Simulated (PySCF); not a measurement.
Compound: C4H5F.
SMILES: `F[C@H]1C=CC1`

A linear-response calculation (PySCF, def2-SVPD basis, gas phase, vertical, core orbitals frozen in the response) gave these numbers; the functional is withheld.

Orbital energies (eV): HOMO-3 -12.58, HOMO-2 -11.15, HOMO-1 -11.00, HOMO -9.63, LUMO 1.61, LUMO+1 2.64, LUMO+2 3.00.

```csv
state,E (eV),f,"main configurations (H = HOMO, L = LUMO)"
S1,7.05,0.170,H→L (91%)
S2,7.29,0.0014,"H-1→L (86%), H-2→L (10%)"
S3,7.60,0.025,"H-2→L (82%), H-1→L (9%)"
S4,7.84,0.023,H→L+1 (92%)
S5,8.44,0.033,H→L+2 (88%)
S6,8.54,0.0040,H-3→L (83%)
```

Triplets, Tamm–Dancoff:

```tsv
state	E (eV)	λ (nm)	main configurations (H = HOMO, L = LUMO)
T1	4.37	283.8	H→L (94%)
T2	6.87	180.6	H-1→L (85%), H-2→L (9%)
T3	7.36	168.4	H-2→L (84%), H-1→L (9%)
T4	7.83	158.4	H→L+1 (90%)
```

Vertical ionisation energy by ΔSCF with the same functional: 10.06 eV. Mean static polarisability: 45.8 au.

Question: Which of these was used?
A. PBE
B. B3LYP
C. HF
D. wB97X-D

Answer: D. wB97X-D is range-separated, 22% exact exchange at short range and 100% at long range (ω = 0.2 bohr⁻¹). In this run −ε(HOMO) = 9.63 eV differs from the ΔSCF value by -0.43 eV, and S1 differs from the orbital gap of 11.23 eV by -4.18 eV. The ratio −ε(HOMO)/IP is 0.96. Usual ranges for neutral molecules in this basis: 0.89 to 0.99 with wB97X-D, 0.5 to 0.7 with PBE, 0.67 to 0.83 with B3LYP; with Hartree–Fock the ratio is 1 or more (Koopmans' value less the relaxation energy is the ΔSCF value). The other options: PBE, a GGA without exact exchange; HF, time-dependent Hartree–Fock, 100% exact exchange; B3LYP, a global hybrid with 20% exact exchange.

Computed with TDDFT wB97X-D/def2-SVPD, vertical, gas phase, core orbitals frozen in the response in PySCF. Isolated species at its PBE0-D3(BJ)/def2-SVP geometry, gas phase.

The TDDFT wB97X-D/def2-SVPD run behind this (10 atoms in its input) took 24 s on one thread (processor not recorded).
